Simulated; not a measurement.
Results of PBEsol (plane waves, PAW) for chalcopyrite ZnSiP2.

Numerical settings: plane-wave cutoff 520 eV, 10×10×10 k mesh, scalar-relativistic PAW data made under PBE.

Cell (relaxed at this level):

```
ZnP2Si
1.0
   -2.67638     2.67638     5.22310
    2.67638    -2.67638     5.22310
    2.67638     2.67638    -5.22310
Zn Si P
2 2 4
Direct
  0.00000   0.00000   0.00000
  0.75000   0.25000   0.50000
  0.50000   0.50000   0.00000
  0.25000   0.75000   0.50000
  0.87500   0.86047   0.48547
  0.13953   0.62500   0.01453
  0.37500   0.38953   0.51453
  0.61047   0.12500   0.98547
```

### Question
Estimate the elastic constant C44, Voigt–Reuss–Hill bulk modulus, polycrystal shear modulus (Hill average), Poisson ratio, elastic constant C11, elastic constant C12, elastic constant C13, elastic constant C33 and elastic constant C66 that the calculation returns.

### Answer

* **elastic constant C44**: 71.7 GPa
* **Voigt–Reuss–Hill bulk modulus**: 92.7 GPa
* **polycrystal shear modulus (Hill average)**: 55.4 GPa
* **Poisson ratio**: 0.251
* **elastic constant C11**: 144 GPa
* **elastic constant C12**: 64.4 GPa
* **elastic constant C13**: 68.6 GPa
* **elastic constant C33**: 142 GPa
* **elastic constant C66**: 70.2 GPa

Elastic constants are with the ions relaxed.

The computed numbers hold no vibrational or temperature effects.
